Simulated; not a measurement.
A made-up structure of C$_{3}$H$_{4}$N (charge -1), closed shell:

C1  (0.043, 1.737, -0.766)
N2  (-0.003, 0.467, -1.007)
C3  (-0.407, -0.492, -0.126)
C4  (0.190, -0.843, 1.031)
H5  (-0.220, -0.927, 2.005)
H6  (-1.258, -1.089, -0.470)
H7  (-0.157, -1.700, 1.599)
H8  (1.046, -0.288, 1.400)
(Å)

It is relaxed with PBE-D4/def2-SVPD and then PBE0-D4/def2-TZVPD. Atoms count as bonded within 1.22 times the sum of their covalent radii (H–H: 0.88 Å). The end point is not checked to be a true minimum.

(1) Does its bonding change? (Judge from chemistry; the calculation decides.)

## Answers

(1) By the calculation: Yes. Formed: none; broken: H5–H7.

Where it ends: The first stage lowers the energy by 5.48 eV in 13 steps. It ends as C₃H₄N ([C][N][CH][CH3]), total charge -1:
```xyz
8
angstrom
C -0.0580 1.7801 -0.9286
N -0.1721 0.6521 -0.6150
C -0.2223 -0.6736 -0.2506
C 0.1377 -0.8928 1.1961
H -0.4677 -0.3170 1.9353
H -1.1931 -1.0997 -0.5193
H 0.0257 -1.9537 1.4489
H 1.1849 -0.6307 1.3979
```

Labels in which every atom is bracketed show which atoms are joined, not bond orders.

For scale, one of the runs: PBE0-D4/def2-TZVPD relaxation, 184 basis functions, launched by `dft run in.yaml --threads 2 --pin off --events-out ev --progress --plain --max-ram 4352MiB`. The run took about 22 s on 2 CPU threads of an Arm Neoverse V1 (shared host).
